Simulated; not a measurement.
The gradient vanishes at this geometry of [AlF3]+.

```xyz
4

Al     0.0000     0.0000     0.0000
F     -1.4006    -0.8694     0.0146
F      0.0150     1.5283    -0.6179
F      1.3855    -0.6588     0.6034
```
Charge +1, spin multiplicity 2.

Q: Minimum or saddle, according to PBE0/def2-TZVP, unrestricted?

A: Saddle of order 2, 134i, 134i cm⁻¹. Harmonic wavenumbers (cm⁻¹): 134i, 134i, 195, 656, 668, 668. The lowest imaginary mode moves mainly F2, F4, Al1. Stepping along it and relaxing lowers the energy by 8.27 kcal/mol: the bonds are kept (that point against this one: Al–F 1.59/1.70 against 1.65 Å; sorted bond angles differing by up to 46°), and the point group is then C2v (minimum). At the final point <S²> = 0.76.
